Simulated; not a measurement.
Program: an electronic-structure code.

The input (input.yaml):

```yaml
crystal:
  periodic: [false, false, false]
  atoms:
    - { symbol: Al, position_ang: [-0.790281, 0.500624, 0.22846] }
    - { symbol: Si, position_ang: [1.269246, -0.637626, 0.921584] }
    - { symbol: "N", position_ang: [-1.202153, 0.527924, -1.497819] }
    - { symbol: H, position_ang: [-0.646239, 0.119075, -2.241423] }
    - { symbol: H, position_ang: [-1.803785, 1.218227, 1.222067] }
    - { symbol: H, position_ang: [0.974501, -1.880579, 1.709673] }
    - { symbol: H, position_ang: [2.111329, -1.046568, -0.250396] }
    - { symbol: H, position_ang: [2.117919, 0.235289, 1.798375] }
    - { symbol: H, position_ang: [-2.030636, 0.963535, -1.890522] }
basis:
  gaussian: { orbitals: def2-SVP }
hamiltonian:
  xc: pbe0
neb:
  order_check: false
  images: 5
  f_tol: 0.5
  max_iterations: 8
  final_atoms:
    - { symbol: Al, position_ang: [-1.54272989, 0.84876984, -0.1516098] }
    - { symbol: Si, position_ang: [1.48642121, -0.78011198, 0.62846867] }
    - { symbol: "N", position_ang: [-2.13057165, 1.06103632, -1.65998922] }
    - { symbol: H, position_ang: [0.42302655, -0.22790895, -0.2973369] }
    - { symbol: H, position_ang: [-1.46404418, 0.91160439, 1.41371914] }
    - { symbol: H, position_ang: [0.83782146, -1.79452763, 1.50737143] }
    - { symbol: H, position_ang: [2.55222766, -1.393368, -0.21318864] }
    - { symbol: H, position_ang: [2.02074263, 0.35250724, 1.43645208] }
    - { symbol: H, position_ang: [-2.18299279, 1.02189977, -2.66388775] }
  initial_path: idpp
  relax_end_points: true
```

Command:

```bash
$ dft run input.yaml --threads 2 --pin off --max-ram 3072MiB --backend cpu --events-out ev --progress --plain --runs-dir out
```

Problem. What does the program answer?

Solution. The input was rejected before any iteration.

```
Error: invalid value for `basis.gaussian`: such a run doesn't read neb.relax_end_points; remove what it names
```

Timing: the PBE0/def2-SVP path search behind this (9 atoms in its input) lasted 0.02 s of wall time on 2 threads of Arm Neoverse V2. The host was shared, and the program was a development build.
